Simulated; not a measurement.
A nudged elastic band was laid between two geometries of BH6N + FH (10 atoms, charge 0, multiplicity 1).

Theory: RKS PBE-D4/def2-SVP.

- movable images: 5
- climbing image: yes
- spring: 5.0 eV/Å²
- optimiser: quadratic models (default)
- start path: through a guess of the saddle point
- force threshold: 0.05 eV/Å
- iteration limit: 60
- end points: relaxed

Initial state:

```xyz
10
Properties=species:S:1:pos:R:3
B -0.624 -0.126 -0.680
H 0.021 0.840 -1.149
H -0.251 -1.201 -1.134
H -1.822 0.093 -0.822
H 0.756 -0.079 0.991
N -0.280 -0.139 0.910
H 1.363 0.538 -0.738
F 2.134 0.410 -0.158
H -0.611 -0.999 1.368
H -0.686 0.663 1.412
```

Final state:

```xyz
10
Properties=species:S:1:pos:R:3
B -0.969 -0.936 -0.376
H 0.903 2.552 -0.597
H -0.939 -2.148 -0.433
H -1.244 -0.236 -1.326
H 1.074 -0.318 0.168
N -0.641 -0.312 0.847
H 1.215 1.847 -0.606
F 1.851 -0.315 -0.385
H -0.513 -0.833 1.718
H -0.736 0.697 0.991
```

(1) Which bonds break or form, and what moves?

(2) Give the energies along the band, and the barrier.

(3) What is the geometry of the highest image?

(4) What are the harmonic wavenumbers there?

Results:

(1) Bonds broken: B1–H2, H5–N6, H7–F8. Bonds formed: H2–H7, H5–F8. BH6N + FH becomes BH4N + FH + H2.

(2) The forces met the threshold. The highest image is number 1 of 0 to 6, 19.3 kcal/mol above the first end and 10.1 kcal/mol above the last; the last end lies 9.2 kcal/mol above the first. A vibrational analysis at the climbing image gives one clearly imaginary mode, 449i cm⁻¹: a first-order saddle point. The orbitals stay closed-shell, which can raise the energy where a bond breaks towards radicals; this wasn't checked here.

```csv
image,path coordinate (Å),energy (kcal/mol),B1–H2 (Å),H5–N6 (Å),H7–F8 (Å)
0,0.00,0.0,1.25,1.04,0.97
1,1.15,19.3,1.45,1.40,1.54
2,2.21,12.4,2.41,1.80,2.12
3,3.27,10.7,3.33,1.85,2.23
4,4.33,10.0,3.87,1.86,2.25
5,5.39,9.5,3.99,1.86,2.26
6,6.45,9.2,3.96,1.84,2.26
```

(3) 
```xyz
10
Properties=species:S:1:pos:R:3:forces:R:3
B -0.648 -0.205 -0.563 0.02 0.00 -0.01
H 0.244 0.608 -1.375 0.00 0.01 0.01
H -0.506 -1.284 -1.106 0.00 0.00 0.01
H -1.576 0.503 -0.922 0.00 -0.01 0.00
H 1.054 0.211 0.778 0.02 0.00 -0.01
N -0.286 -0.176 0.914 0.00 -0.01 0.00
H 0.909 0.513 -0.841 -0.03 -0.01 -0.01
F 1.967 0.477 0.281 -0.02 -0.01 0.02
H -0.302 -1.106 1.347 -0.01 0.00 -0.01
H -0.856 0.457 1.486 0.01 0.01 0.00
```

(4) 449i, 91, 403, 457, 618, 663, 728, 775, 912, 962, 988, 1080, 1095, 1150, 1285, 1316, 1511, 1563, 1893, 2482, 2576, 2989, 3456, 3538 cm⁻¹.

Time of the run: 42 s on 2 threads of AMD EPYC 9B45 (Zen 5), on a shared host, peak memory 0.16 GiB.
